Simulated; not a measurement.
Relaxing CaCd3

All numbers below come from DFT PBE, scalar-relativistic, plane waves, PAW. Cutoff 420 eV, Γ-centred k mesh, Gaussian smearing, no spin polarisation in the final step.

CaCd3 was placed on the Cu3Au (L1_2) structure type (Pm-3m, No. 221), with Ca in place of Au, Cd in place of Cu, at a guessed volume.

```xyz
4
Lattice="4.5828 0.0000 0.0000 0.0000 4.5828 0.0000 0.0000 0.0000 4.5828" Properties=species:S:1:pos:R:3 pbc="T T T"
Ca    0.0000    0.0000    0.0000
Cd    0.0000    2.2914    2.2914
Cd    2.2914    0.0000    2.2914
Cd    2.2914    2.2914    0.0000
```

Cell and atoms relax at zero pressure; the relaxation can't lower the symmetry of the start.

Energies over the elements count from the elements' standard structures at the same level, with no empirical corrections.

Question: Which crystal results?

Answer: It keeps Pm-3m (No. 221). The result has the Cu3Au (L1_2) structure. Conventional cell: a = 4.674 Å. Around Ca lie 12 Cd at 3.30 Å; Cd is coordinated by 4 Ca at 3.30 Å and 8 Cd at 3.30 Å.

```xyz
4
Lattice="4.6738 0.0000 0.0000 0.0000 4.6738 0.0000 0.0000 0.0000 4.6738" Properties=species:S:1:pos:R:3 pbc="T T T"
Ca    0.0000    0.0000    0.0000
Cd    0.0000    2.3369    2.3369
Cd    2.3369    0.0000    2.3369
Cd    2.3369    2.3369    0.0000
```

Question: What are its volume, energy, density and gap?

Answer: The volume per atom is 25.52 Å³, the density is 6.14 g/cm³ and the energy over the elements is -0.25 eV/atom. The gap on the 10×10×10 mesh is 0 eV (a metal).

The final run used a 10×10×10 mesh on its 4-atom cell and 0.10 eV smearing. The k mesh leaves about 4 meV/atom of noise in metals. A later test with randomly moved atoms came back to it. The steps took about 60 core-seconds in all.

Cost: 5 runs of about 9.7 core-minutes in all, on Arm Neoverse V2 (shared hosts).